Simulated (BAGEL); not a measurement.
# CH3NO (formamide): B3LYP/def2-TZVP (density fitting with cc-pvqz-jkfit)

Aim: the energy change on altering one bond length of CH3NO (formamide) at B3LYP/def2-TZVP (density fitting with cc-pvqz-jkfit), from 2 runs. 

The calculation is run with BAGEL 1.2.2.

2 further runs of the same task are left out: 2 set aside as unsound or not needed.

**1. Starting point**

The species is CH3NO (6 atoms), meant as a singlet with charge 0. SMILES: `NC=O`. The shape is that of a PBE0-D4/def2-TZVP optimisation. This is one conformer, not always the lowest.

Bond lengths: N1–C2 1.351 Å, C2–O3 1.206 Å, N1–H4 1.006 Å, N1–H5 1.003 Å, C2–H6 1.107 Å. Angles: N1–C2–O3 125.0°, N1–C2–H6 112.3°, O3–C2–H6 122.7°, C2–N1–H4 119.3°, C2–N1–H5 121.3°, H4–N1–H5 119.4°.

**2. A single-point energy at B3LYP/def2-TZVP (density fitting with cc-pvqz-jkfit)**

The input, dft.json:

```json
{ "bagel" : [

{
  "title" : "molecule",
  "basis" : "def2-tzvp.json",
  "df_basis" : "cc-pvqz-jkfit",
  "angstrom" : true,
  "geometry" : [
    { "atom" : "N", "xyz" : [    0.135720,   -0.591040,   -0.333010 ] },
    { "atom" : "C", "xyz" : [   -0.134250,    0.561630,    0.317700 ] },
    { "atom" : "O", "xyz" : [   -1.227890,    0.902670,    0.694540 ] },
    { "atom" : "H", "xyz" : [   -0.614220,   -1.231790,   -0.531520 ] },
    { "atom" : "H", "xyz" : [    1.068760,   -0.819560,   -0.622490 ] },
    { "atom" : "H", "xyz" : [    0.771890,    1.178090,    0.474790 ] }
  ]
},
{
  "title" : "ks",
  "xc_func" : "b3lyp"
},
{
  "title" : "print",
  "file" : "orbitals.molden",
  "orbitals" : true
}

]}
```

The basis set def2-TZVP is read from a file made from the Basis Set Exchange's data (not shown).

Run with:

```sh
BAGEL_NUM_THREADS=1 BAGEL dft.json > dft.out
```

The program printed:

```text
* using 1 threads per process

  ===============================================================
  ===============================================================

  *** Geometry ***

  { "atom" : "N", "xyz" : [      0.256474,     -1.116904,     -0.629298 ] },
  { "atom" : "C", "xyz" : [     -0.253696,      1.061327,      0.600366 ] },
  { "atom" : "O", "xyz" : [     -2.320376,      1.705799,      1.312490 ] },
  { "atom" : "H", "xyz" : [     -1.160708,     -2.327746,     -1.004427 ] },
  { "atom" : "H", "xyz" : [      2.019664,     -1.548744,     -1.176336 ] },
  { "atom" : "H", "xyz" : [      1.458661,      2.226267,      0.897223 ] },

  Number of auxiliary basis functions:      471

  Since a DF basis is specified, we compute 2- and 3-index integrals:
    o Being stored without compression. Storage requirement is 0.046 GB

  Number of basis functions:      111
  Number of electrons      :       24

    * METHOD: MOLECULE                             0.25

  *** Kohn-Sham DFT ***

    * Removing 9785 points whose weight is below 1.00e-10
    * Grid points: 79651

  === Nuclear Repulsion ===
    71.5344790545

       - DIIS with orbital gradients will be used.

  === KS iteration (b3lyp / def2-tzvp.json) ===
      0       -141.81118380          0.17220101           0.29
      1       -138.80195845          0.14184288           0.29
      2       -134.72159098          0.21730254           0.29
      3       -164.98423574          0.10659554           0.29
      4       -165.59364221          0.11026288           0.30
      5       -167.65282033          0.07577719           0.30
      6       -168.74919924          0.05509630           0.29
      7       -169.77452422          0.02513950           0.30
      8       -169.93362637          0.01076972           0.30
      9       -169.97081065          0.00172980           0.30
     10       -169.97183776          0.00044450           0.29
     11       -169.97188499          0.00019292           0.30
     12       -169.97189701          0.00004242           0.30
     13       -169.97189759          0.00001096           0.29
     14       -169.97189762          0.00000433           0.29
     15       -169.97189763          0.00000045           0.29
     16       -169.97189763          0.00000011           0.29
     17       -169.97189763          0.00000012           0.29
     18       -169.97189763          0.00000002           0.29
     19       -169.97189763          0.00000001           0.29
    * SCF iteration converged.

    * Permanent dipole moment:
           (   -1.135471,     0.849334,     0.650345) a.u.

    * METHOD: KS                                   6.35

    * METHOD: PRINT                                0.03

  ===============================================================
```

It took 6.9 s on 1 thread of Arm Neoverse V1, shared host; peak memory 0.42 GiB.

**3. The distorted shape, same level**

The input, input.json:

```json
{ "bagel" : [

{
  "title" : "molecule",
  "basis" : "def2-tzvp.json",
  "df_basis" : "cc-pvqz-jkfit",
  "angstrom" : "true",
  "geometry" : [
    { "atom" : "N", "xyz" : [    1.035668,    0.177877,   -0.094793 ] },
    { "atom" : "C", "xyz" : [    0.765698,    1.330547,    0.555917 ] },
    { "atom" : "O", "xyz" : [   -0.327942,    1.671587,    0.932757 ] },
    { "atom" : "H", "xyz" : [   -0.614220,   -1.231790,   -0.531520 ] },
    { "atom" : "H", "xyz" : [    1.968708,   -0.050643,   -0.384273 ] },
    { "atom" : "H", "xyz" : [    1.671838,    1.947007,    0.713007 ] }
  ]
},
{ "title" : "ks", "xc_func" : "b3lyp" },
{ "title" : "print", "file" : "orbitals.molden", "orbitals" : "true" }

]}
```

The basis set def2-TZVP is read from a file made from the Basis Set Exchange's data (not shown).

Run with:

```sh
BAGEL_NUM_THREADS=1 BAGEL input.json > input.out
```

The program printed:

```text
* using 1 threads per process

  ===============================================================
  ===============================================================

  *** Geometry ***

  { "atom" : "N", "xyz" : [      1.957129,      0.336139,     -0.179133 ] },
  { "atom" : "C", "xyz" : [      1.446960,      2.514369,      1.050531 ] },
  { "atom" : "O", "xyz" : [     -0.619721,      3.158842,      1.762655 ] },
  { "atom" : "H", "xyz" : [     -1.160708,     -2.327746,     -1.004427 ] },
  { "atom" : "H", "xyz" : [      3.720319,     -0.095701,     -0.726171 ] },
  { "atom" : "H", "xyz" : [      3.159316,      3.679310,      1.347388 ] },

  Number of auxiliary basis functions:      471

  Since a DF basis is specified, we compute 2- and 3-index integrals:
    o Being stored without compression. Storage requirement is 0.046 GB

  Number of basis functions:      111
  Number of electrons      :       24

    * METHOD: MOLECULE                             0.26

  *** Kohn-Sham DFT ***

    * Removing 8755 points whose weight is below 1.00e-10
    * Grid points: 80681

  === Nuclear Repulsion ===
    68.4521325031

       - DIIS with orbital gradients will be used.

  === KS iteration (b3lyp / def2-tzvp.json) ===
      0       -140.38996508          0.17055263           0.29
      1       -137.34811820          0.14196208           0.29
      2       -133.84280097          0.20675688           0.30
      3       -163.87098479          0.11726963           0.30
      4       -167.37854961          0.07067681           0.30
      5       -168.64092001          0.04850860           0.30
      6       -168.62285778          0.05351881           0.29
      7       -167.94651922          0.05604446           0.29
      8       -169.58190347          0.01915195           0.29
      9       -169.75228437          0.00591830           0.29
     10       -169.73818370          0.00738845           0.30
     11       -169.77173879          0.00209995           0.30
     12       -169.77357307          0.00154721           0.29
     13       -169.77461213          0.00026353           0.29
     14       -169.77466435          0.00007104           0.30
     15       -169.77466876          0.00000544           0.30
     16       -169.77466877          0.00000179           0.30
     17       -169.77466877          0.00000104           0.29
     18       -169.77466877          0.00000076           0.30
     19       -169.77466877          0.00000029           0.30
     20       -169.77466877          0.00000013           0.30
     21       -169.77466877          0.00000019           0.30
     22       -169.77466877          0.00000002           0.30
     23       -169.77466877          0.00000001           0.29
     24       -169.77466877          0.00000001           0.29
     25       -169.77466877          0.00000000           0.29
    * SCF iteration converged.

    * Permanent dipole moment:
           (   -0.995813,     0.626668,     0.508818) a.u.

    * METHOD: KS                                   8.14

    * METHOD: PRINT                                0.03

  ===============================================================
```

It took 8.7 s on 1 thread of Arm Neoverse V1, shared host; peak memory 0.43 GiB.

**4. Outcome**

Level: B3LYP/def2-TZVP (density fitting with cc-pvqz-jkfit).

| quantity | value |
| --- | --- |
| first shape: total energy | -169.97190 Eh |
| first shape: dipole moment | 3.97 D |
| first shape: HOMO energy | -7.35 eV |
| first shape: LUMO energy | 0.31 eV |
| first shape: HOMO–LUMO gap | 7.66 eV |
| distorted shape: total energy | -169.77467 Eh |
| distorted shape: dipole moment | 3.26 D |
| distorted shape: HOMO energy | -7.59 eV |
| distorted shape: LUMO energy | -5.18 eV |
| distorted shape: HOMO–LUMO gap | 2.41 eV |
| energy change with the N1–H4 bond stretched from 1.006 to 2.214 Å | 5.367 eV |

In words: One bond (distorted shape) is far stretched, which a spin-restricted single reference describes badly; a broken-symmetry solution may lie lower. With the N1–H4 bond stretched from 1.006 to 2.214 Å the energy rises by 5.37 eV (124 kcal/mol). The first shape isn't relaxed at this level, so the change isn't measured from a minimum. A restricted reference can't describe the breaking bond well at this length.
